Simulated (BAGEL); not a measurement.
# N2 (nitrogen): levels of theory compared

Wanted: a comparison of 6 runs (HF/STO-3G, HF/3-21G, B3LYP/6-31G, B3LYP/6-31G*, PBE0/def2-SVP, MRCI(2,2)/6-31+G*) of N2 (nitrogen). 

Program for the calculation: BAGEL 1.2.2.

2 further runs of the same task are left out: 1 that didn't finish, 1 set aside as unsound or not needed.

**1. Starting point**

The species is N2 (2 atoms), meant as a singlet with charge 0. As SMILES, `N#N`. The shape is that of a PBE0-D4/def2-TZVP optimisation.

Bond lengths: N1–N2 1.090 Å.

**2. The energy at HF/STO-3G (run 1)**

The input, input.json:

```json
{ "bagel" : [

{
  "title" : "molecule",
  "basis" : "sto-3g",
  "df_basis" : "qzvpp-jkfit",
  "angstrom" : "true",
  "geometry" : [
    { "atom" : "N", "xyz" : [       0.465500,      -0.150300,       0.239800 ] },
    { "atom" : "N", "xyz" : [      -0.465500,       0.150300,      -0.239800 ] }
  ]
},

{ "title" : "hf", "df" : "false" },

{ "title" : "print", "file" : "orbitals.molden", "orbitals" : "true" }

]}
```

Started as:

```sh
$ BAGEL_NUM_THREADS=1 BAGEL input.json > input.out
```

What it wrote:

```text
* using 1 threads per process

  ===============================================================
  ===============================================================

  *** Geometry ***

  { "atom" : "N", "xyz" : [      0.879668,     -0.284026,      0.453156 ] },
  { "atom" : "N", "xyz" : [     -0.879668,      0.284026,     -0.453156 ] },

  Number of auxiliary basis functions:      154

  Since a DF basis is specified, we compute 2- and 3-index integrals:
    o Being stored without compression. Storage requirement is 0.000 GB

  Number of basis functions:       10
  Number of electrons      :       14

    * METHOD: MOLECULE                             0.02

  *** RHF ***

  === Nuclear Repulsion ===
    23.7983417694

      * DIIS with orbital gradients will be used.

  === RHF iteration (sto-3g) ===
      0       -107.45541289          0.03366586           0.00
      1       -107.49109808          0.00818295           0.00
      2       -107.49265245          0.00633604           0.00
      3       -107.49337752          0.00027576           0.00
      4       -107.49338008          0.00005309           0.00
      5       -107.49338027          0.00000318           0.00
      6       -107.49338028          0.00000030           0.00
      7       -107.49338028          0.00000001           0.00
      8       -107.49338028          0.00000000           0.00
    * SCF iteration converged.

    * Permanent dipole moment:
           (   -0.000000,     0.000000,    -0.000000) a.u.

    * METHOD: HF                                   0.03

    * METHOD: PRINT                                0.00

  ===============================================================
```

Wall time 0.42 s (1 thread of AMD EPYC 7R43 (Zen 3), shared host); peak memory 0.077 GiB.

**3. A single-point energy at HF/3-21G (run 2)**

The input, calc.json:

```json
{ "bagel": [

{
  "title": "molecule",
  "basis": "3-21g",
  "df_basis": "qzvpp-jkfit",
  "angstrom": false,
  "geometry": [
    { "atom": "N", "xyz": [  0.87966751, -0.28402584,  0.45315632 ] },
    { "atom": "N", "xyz": [ -0.87966751,  0.28402584, -0.45315632 ] }
  ]
},
{ "title": "hf", "charge": 0, "df": false },
{ "title": "print", "file": "orbitals.molden", "orbitals": true }

]}
```

Started as:

```sh
$ BAGEL_NUM_THREADS=1 BAGEL calc.json > calc.out
```

What it wrote:

```text
* using 1 threads per process

  ===============================================================
  ===============================================================

  *** Geometry ***

  { "atom" : "N", "xyz" : [      0.879668,     -0.284026,      0.453156 ] },
  { "atom" : "N", "xyz" : [     -0.879668,      0.284026,     -0.453156 ] },

  Number of auxiliary basis functions:      154

  Since a DF basis is specified, we compute 2- and 3-index integrals:
    o Being stored without compression. Storage requirement is 0.000 GB

  Number of basis functions:       18
  Number of electrons      :       14

    * METHOD: MOLECULE                             0.02

  *** RHF ***

  === Nuclear Repulsion ===
    23.7983418255

      * DIIS with orbital gradients will be used.

  === RHF iteration (3-21g) ===
      0       -108.09438685          0.03530087           0.00
      1       -108.29450273          0.00867238           0.00
      2       -108.30016953          0.00523767           0.00
      3       -108.30075001          0.00156955           0.00
      4       -108.30080868          0.00017652           0.00
      5       -108.30080997          0.00001358           0.00
      6       -108.30080999          0.00000263           0.00
      7       -108.30080999          0.00000063           0.00
      8       -108.30080999          0.00000012           0.00
      9       -108.30080999          0.00000003           0.00
     10       -108.30080999          0.00000000           0.00
    * SCF iteration converged.

    * Permanent dipole moment:
           (    0.000000,    -0.000000,     0.000000) a.u.

    * METHOD: HF                                   0.03

    * METHOD: PRINT                                0.00

  ===============================================================
```

Run time: 0.44 s. Hardware: 1 thread of AMD EPYC 7R43 (Zen 3), shared host; peak memory 0.077 GiB.

Runs 3 to 5 aren't shown in full; the table further down has their settings and results.

**4. The energy at MRCI(2,2)/6-31+G(d) (density fitting with svp-jkfit, spherical functions) (run 6)**

The input, calc.json:

```json
{ "bagel" : [

{
  "title" : "molecule",
  "basis" : "6-31+gs.json",
  "df_basis" : "svp-jkfit",
  "geometry" : [
    { "atom" : "N", "xyz" : [     0.87966751,    -0.28402584,     0.45315632 ] },
    { "atom" : "N", "xyz" : [    -0.87966751,     0.28402584,    -0.45315632 ] }
  ]
},

{ "title" : "hf", "charge" : 0 },

{ "title" : "casscf", "nstate" : 1, "nact" : 2, "nclosed" : 6, "charge" : 0, "thresh" : 1.0e-6, "maxiter" : 200, "natocc" : true },

{ "title" : "print", "file" : "orbitals.molden", "orbitals" : true },

{ "title" : "smith", "method" : "mrci", "ncore" : 2 }

]}
```

The basis set 6-31+G* is read from a file made from the Basis Set Exchange's data (not shown).

Started as:

```sh
$ BAGEL_NUM_THREADS=1 BAGEL calc.json > calc.out
```

What it wrote:

```text
* using 1 threads per process

  ===============================================================
  ===============================================================

  *** Geometry ***

  { "atom" : "N", "xyz" : [      0.879668,     -0.284026,      0.453156 ] },
  { "atom" : "N", "xyz" : [     -0.879668,      0.284026,     -0.453156 ] },

  Number of auxiliary basis functions:      154

  Since a DF basis is specified, we compute 2- and 3-index integrals:
    o Being stored without compression. Storage requirement is 0.002 GB

  Number of basis functions:       36
  Number of electrons      :       14

    * METHOD: MOLECULE                             0.03

  *** RHF ***

  === Nuclear Repulsion ===
    23.7983418255

      * DIIS with orbital gradients will be used.

[... 6 lines left out ...]
    * SCF iteration converged.
[... 1 line left out ...]
    * Permanent dipole moment:
[... 22 lines left out ...]
    * Second-order optimization converged. *
[... 8 lines left out ...]
     * ci vector, state   0, <S^2> = 0.0000
[... 5 lines left out ...]
    * METHOD: PRINT                                0.01

  === SMITH program ===

    * freezing 2 orbitals
    * XMS rotation is only appropriate for CASPT2, and will not be used with mrci

    * Approximate memory requirement for SMITH calulation per MPI process:
      o Storage requirement for T-amplitude, lambda, and residual is 0.00 GB
      o Storage requirement for MO integrals is 0.00 GB
    * Calculating and saving rdm4

    * Zeroth order energy : state  0       -1.1604133297

      ---- iteration ----

        0   0  -109.22893900     0.03418551      0.05
        1   0  -109.23935253     0.00800817      0.05
        2   0  -109.24007653     0.00207973      0.05
[... 5 lines of this table left out ...]
        8   0  -109.24014949     0.00000133      0.05
    ** throwing out 1 trial vectors **
        9   0  -109.24014949     0.00000031      0.05

      -------------------

        0   0  -109.26341781     0.00000000      0.00

    * METHOD: SMITH                                0.56

  ===============================================================
```

Run time: 1.1 s. Hardware: 1 thread of AMD EPYC 7R43 (Zen 3), shared host; peak memory 0.077 GiB.

**5. All runs side by side**

```csv
run,level,integral approximation,task,energy (Eh),dipole moment (D),wall time
1,HF/STO-3G,none,energy,-107.493380,0.00,0.42 s
2,HF/3-21G,none,energy,-108.300810,0.00,0.44 s
3,B3LYP/6-31G (density fitting with qzvpp-jkfit),qzvpp-jkfit,gradient,-109.468720,0.00,0.84 s
4,"B3LYP/6-31G* (density fitting with qzvpp-jkfit, spherical functions)",qzvpp-jkfit,energy,-109.519985,0.00,0.68 s
5,PBE0/def2-SVP (density fitting with qzvpp-jkfit),qzvpp-jkfit,gradient,-109.314924,0.00,0.91 s
6,"MRCI(2,2)/6-31+G* (density fitting with svp-jkfit, spherical functions)",svp-jkfit,energy,-109.240149,–,1.1 s
```

**6. What came out**

| quantity | value |
| --- | --- |
| run 6: total energy | -109.24015 Eh |

Over runs 1, 2, 4 the HOMO–LUMO gap runs from 11.17 eV (B3LYP/6-31G*) to 22.49 eV (HF/STO-3G). The two ends differ in method and basis. Totals of different functionals can't be ranked against each other. In run 1 the basis is minimal, so the values are rough. All runs together took 4.4 s, the longest 1.1 s.
